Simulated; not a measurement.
Job for the program: R-CCSD(T)/aug-cc-pVTZ on CH5N (SMILES CN).

Input:
```yaml
crystal:
  periodic: [false, false, false]
  atoms:
    - {symbol: C, position_ang: [-0.28235628, -0.60096315, -0.16686685]}
    - {symbol: N, position_ang: [0.25922160, 0.61472378, 0.44706474]}
    - {symbol: H, position_ang: [-1.03063703, -1.03298174, 0.49794776]}
    - {symbol: H, position_ang: [0.51842747, -1.33387373, -0.27681043]}
    - {symbol: H, position_ang: [-0.74243522, -0.45189035, -1.15176554]}
    - {symbol: H, position_ang: [-0.46966179, 1.30864798, 0.56599624]}
    - {symbol: H, position_ang: [0.96804064, 1.03219841, -0.14408010]}
basis:
  gaussian:
    orbitals: aug-cc-pVTZ
magnetization: {spin_polarized: false}
correlation: {method: ccsd_t, electrons: outside_noble_gas}
scf: {lower_state_search: off}
```

The head of its log:

```
WARN dft: RAYON_NUM_THREADS=1 ignored (pool sized by the plan → 1); use --threads N
Functional definition: HF
these checks for a lower state are left out or cut short: stability, starts, cluster_reference, orbital_swaps, neighbouring_geometries, increment
integrals: 0.92 GiB planned
1152 factors; integrals over basis functions are off by at most 8.1e-4 eV
mean field: 0.49 GiB planned
mean field evaluation 1: about -2589.6034 eV, gradient 3.3e1 eV
mean field evaluation 2: about -2589.6038 eV, gradient 3.3e1 eV
mean field evaluation 4: about -2592.0071 eV, gradient 2.7e0 eV
mean field evaluation 8: about -2592.0324 eV, gradient 2.0e-4 eV
mean field -2592.03239847 eV, -95.2554337011 hartree, gradient 7.8e-7 eV, S^2 0.000000; 0 other end points of the search recorded, 0 dependent functions left out
2 core orbitals not correlated
reference -2592.03239847 eV, -95.2554337011 hartree; 7, 7 occupied and 198, 198 virtual orbitals, 1152 factors
```

Problem. Predict the final total energy.

Solution. -95.7061 hartree (reference determinant -95.2554, T1 diagnostic 0.009).
